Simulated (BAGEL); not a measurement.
# UHF/6-31G(d) (density fitting with qzvpp-jkfit, spherical functions) run of C4H7 (SMILES C[C]1CC1)

What is the energy change on altering one bond length of C4H7 at UHF/6-31G* (density fitting with qzvpp-jkfit, spherical functions)? 

The results are computed with BAGEL 1.2.2.

2 further runs of the same task are left out: 2 that didn't finish. Runs told in other sessions of the task aren't counted.

## (1) The molecule

C4H7: 11 atoms, total charge 0, spin state doublet. As SMILES, `C[C]1CC1`. The coordinates come from a GFN2-xTB relaxation.

Bond lengths: C1–C2 1.471 Å, C2–C3 1.465 Å, C2–C4 1.465 Å, C3–C4 1.522 Å, C1–H5 1.098 Å, C1–H6 1.089 Å, C1–H7 1.090 Å, C3–H8 1.086 Å, C3–H9 1.082 Å, C4–H10 1.082 Å, C4–H11 1.085 Å. Some angles: C1–C2–C3 132.8°, C1–C2–C4 132.8°, C3–C2–C4 62.6°, C2–C3–C4 58.7°, C2–C4–C3 58.7°, C2–C1–H5 111.2°, C2–C1–H6 110.6°, C2–C1–H7 110.6°, C2–C3–H8 119.6°, C2–C3–H9 119.4°.

## (2) The energy at UHF/6-31G(d) (density fitting with qzvpp-jkfit, spherical functions)

hf.json reads:

```json
{ "bagel": [

{
  "title": "molecule",
  "basis": "6-31gs.json",
  "df_basis": "qzvpp-jkfit",
  "angstrom": true,
  "geometry": [
    { "atom": "C", "xyz": [   -0.920470,    1.174580,   -0.388420 ] },
    { "atom": "C", "xyz": [    0.218750,    0.407090,    0.138790 ] },
    { "atom": "C", "xyz": [    0.308990,   -0.803400,    0.958170 ] },
    { "atom": "C", "xyz": [    0.997400,   -0.711970,   -0.396190 ] },
    { "atom": "H", "xyz": [   -1.680090,    0.509980,   -0.821460 ] },
    { "atom": "H", "xyz": [   -1.396920,    1.748500,    0.405670 ] },
    { "atom": "H", "xyz": [   -0.593520,    1.857630,   -1.171920 ] },
    { "atom": "H", "xyz": [   -0.563370,   -1.439960,    1.070960 ] },
    { "atom": "H", "xyz": [    0.943670,   -0.805580,    1.834630 ] },
    { "atom": "H", "xyz": [    2.078050,   -0.653870,   -0.397480 ] },
    { "atom": "H", "xyz": [    0.607510,   -1.283000,   -1.232730 ] }
  ]
},
{ "title": "uhf", "nopen": 1 },
{ "title": "print", "file": "orbitals.molden", "orbitals": true }

]}
```

The basis set 6-31G* is read from a file made from the Basis Set Exchange's data (not shown).

Started as:

```sh
BAGEL_NUM_THREADS=1 BAGEL hf.json > hf.out
```

Output:

```text
* using 1 threads per process

  ===============================================================
  ===============================================================

  *** Geometry ***

  { "atom" : "C", "xyz" : [     -1.739436,      2.219635,     -0.734007 ] },
  { "atom" : "C", "xyz" : [      0.413378,      0.769289,      0.262275 ] },
  { "atom" : "C", "xyz" : [      0.583906,     -1.518206,      1.810679 ] },
  { "atom" : "C", "xyz" : [      1.884813,     -1.345428,     -0.748691 ] },
  { "atom" : "H", "xyz" : [     -3.174910,      0.963723,     -1.552334 ] },
  { "atom" : "H", "xyz" : [     -2.639796,      3.304186,      0.766605 ] },
  { "atom" : "H", "xyz" : [     -1.121590,      3.510412,     -2.214608 ] },
  { "atom" : "H", "xyz" : [     -1.064615,     -2.721130,      2.023821 ] },
  { "atom" : "H", "xyz" : [      1.783278,     -1.522326,      3.466948 ] },
  { "atom" : "H", "xyz" : [      3.926945,     -1.235635,     -0.751128 ] },
  { "atom" : "H", "xyz" : [      1.148028,     -2.424519,     -2.329522 ] },

  Number of auxiliary basis functions:      426

  Since a DF basis is specified, we compute 2- and 3-index integrals:
    o Being stored without compression. Storage requirement is 0.017 GB

  Number of basis functions:       70
  Number of electrons      :       31

    * METHOD: MOLECULE                             0.18

  *** Open-shell HF ***

  === Nuclear Repulsion ===
   115.8287308563

      * DIIS with orbital gradients will be used.

  === UHF iteration (6-31gs.json) ===
      0       -155.33329186          0.03248333           0.07
      1       -155.43897824          0.01143058           0.07
      2       -155.45291531          0.00521690           0.07
      3       -155.45553135          0.00134671           0.07
      4       -155.45618661          0.00034392           0.07
      5       -155.45628296          0.00014965           0.07
      6       -155.45632116          0.00003965           0.07
      7       -155.45633019          0.00001777           0.07
      8       -155.45633395          0.00000648           0.07
      9       -155.45633468          0.00000297           0.07
     10       -155.45633485          0.00000140           0.07
     11       -155.45633490          0.00000054           0.07
     12       -155.45633491          0.00000019           0.07
     13       -155.45633491          0.00000008           0.07
     14       -155.45633491          0.00000004           0.07
     15       -155.45633491          0.00000002           0.07
     16       -155.45633491          0.00000001           0.07
    * SCF iteration converged.

    * S^2 (UHF) is 0.7612

    * Permanent dipole moment:
           (    0.141924,     0.060660,     0.076502) a.u.

    * METHOD: UHF                                  1.31

    * METHOD: PRINT                                0.01

  ===============================================================
```

Run time: 1.6 s. Hardware: 1 thread of Arm Neoverse V1, shared host.

## (3) The distorted shape, same level

input.json reads:

```json
{ "bagel": [

{
  "title": "molecule",
  "basis": "6-31gs.json",
  "df_basis": "qzvpp-jkfit",
  "angstrom": "true",
  "geometry": [
    { "atom": "C", "xyz": [   -0.484279,    1.492868,   -0.444816 ] },
    { "atom": "C", "xyz": [    0.654941,    0.725378,    0.082394 ] },
    { "atom": "C", "xyz": [    0.745181,   -0.485112,    0.901774 ] },
    { "atom": "C", "xyz": [    1.433591,   -0.393682,   -0.452586 ] },
    { "atom": "H", "xyz": [   -1.243899,    0.828268,   -0.877856 ] },
    { "atom": "H", "xyz": [   -0.960729,    2.066788,    0.349274 ] },
    { "atom": "H", "xyz": [   -0.157329,    2.175918,   -1.228316 ] },
    { "atom": "H", "xyz": [   -0.563370,   -1.439960,    1.070960 ] },
    { "atom": "H", "xyz": [    1.379861,   -0.487292,    1.778234 ] },
    { "atom": "H", "xyz": [    2.514241,   -0.335582,   -0.453876 ] },
    { "atom": "H", "xyz": [    1.043701,   -0.964712,   -1.289126 ] }
  ]
},
{
  "title": "uhf",
  "nopen": 1
},
{
  "title": "print",
  "file": "orbitals.molden",
  "orbitals": "true"
}

]}
```

The basis set 6-31G* is read from a file made from the Basis Set Exchange's data (not shown).

Started as:

```sh
BAGEL_NUM_THREADS=1 BAGEL input.json > input.out
```

Output:

```text
* using 1 threads per process

  ===============================================================
  ===============================================================

  *** Geometry ***

  { "atom" : "C", "xyz" : [     -0.915155,      2.821112,     -0.840580 ] },
  { "atom" : "C", "xyz" : [      1.237659,      1.370766,      0.155702 ] },
  { "atom" : "C", "xyz" : [      1.408188,     -0.916729,      1.704106 ] },
  { "atom" : "C", "xyz" : [      2.709094,     -0.743951,     -0.855264 ] },
  { "atom" : "H", "xyz" : [     -2.350628,      1.565200,     -1.658907 ] },
  { "atom" : "H", "xyz" : [     -1.815515,      3.905663,      0.660032 ] },
  { "atom" : "H", "xyz" : [     -0.297309,      4.111889,     -2.321181 ] },
  { "atom" : "H", "xyz" : [     -1.064615,     -2.721130,      2.023821 ] },
  { "atom" : "H", "xyz" : [      2.607559,     -0.920848,      3.360375 ] },
  { "atom" : "H", "xyz" : [      4.751227,     -0.634158,     -0.857701 ] },
  { "atom" : "H", "xyz" : [      1.972309,     -1.823041,     -2.436095 ] },

  Number of auxiliary basis functions:      426

  Since a DF basis is specified, we compute 2- and 3-index integrals:
    o Being stored without compression. Storage requirement is 0.017 GB

  Number of basis functions:       70
  Number of electrons      :       31

    * METHOD: MOLECULE                             0.18

  *** Open-shell HF ***

  === Nuclear Repulsion ===
   114.1449179437

      * DIIS with orbital gradients will be used.

  === UHF iteration (6-31gs.json) ===
      0       -155.24291631          0.03200867           0.06
      1       -155.34967640          0.01226897           0.06
      2       -155.36669698          0.00625464           0.06
      3       -155.37070840          0.00157733           0.06
      4       -155.37194863          0.00048207           0.06
      5       -155.37218657          0.00023273           0.06
      6       -155.37237784          0.00009486           0.06
      7       -155.37247628          0.00007049           0.06
      8       -155.37258027          0.00006098           0.06
      9       -155.37273216          0.00004920           0.06
     10       -155.37289566          0.00004105           0.06
     11       -155.37304894          0.00002963           0.06
     12       -155.37309114          0.00001651           0.06
     13       -155.37309536          0.00000649           0.06
     14       -155.37309576          0.00000275           0.06
     15       -155.37309581          0.00000140           0.06
     16       -155.37309582          0.00000046           0.06
     17       -155.37309582          0.00000021           0.06
     18       -155.37309582          0.00000012           0.06
     19       -155.37309582          0.00000009           0.06
     20       -155.37309582          0.00000007           0.06
     21       -155.37309582          0.00000006           0.06
     22       -155.37309582          0.00000003           0.06
     23       -155.37309582          0.00000002           0.06
     24       -155.37309582          0.00000001           0.06
    * SCF iteration converged.

    * S^2 (UHF) is 0.8517

    * Permanent dipole moment:
           (   -0.065035,    -0.153818,     0.183036) a.u.

    * METHOD: UHF                                  1.63

    * METHOD: PRINT                                0.01

  ===============================================================
```

It took 1.9 s on 1 thread of Arm Neoverse V1, shared host.

## (4) Results

At UHF/6-31G* (density fitting with qzvpp-jkfit, spherical functions):

| quantity | value |
| --- | --- |
| first shape: total energy | -155.45633 Eh |
| first shape: dipole moment | 0.44 D |
| first shape: ⟨S²⟩ | 0.761 |
| distorted shape: total energy | -155.37310 Eh |
| distorted shape: dipole moment | 0.63 D |
| distorted shape: ⟨S²⟩ | 0.852 |
| energy change with the C3–H8 bond stretched from 1.086 to 1.629 Å | 2.265 eV |

What this shows: With the C3–H8 bond stretched from 1.086 to 1.629 Å the energy rises by 2.27 eV (219 kJ/mol). The first shape isn't relaxed at this level, so the change isn't measured from a minimum. ⟨S²⟩ (distorted shape) is 0.85 where a pure doublet has 0.75: the reference is spin-contaminated.
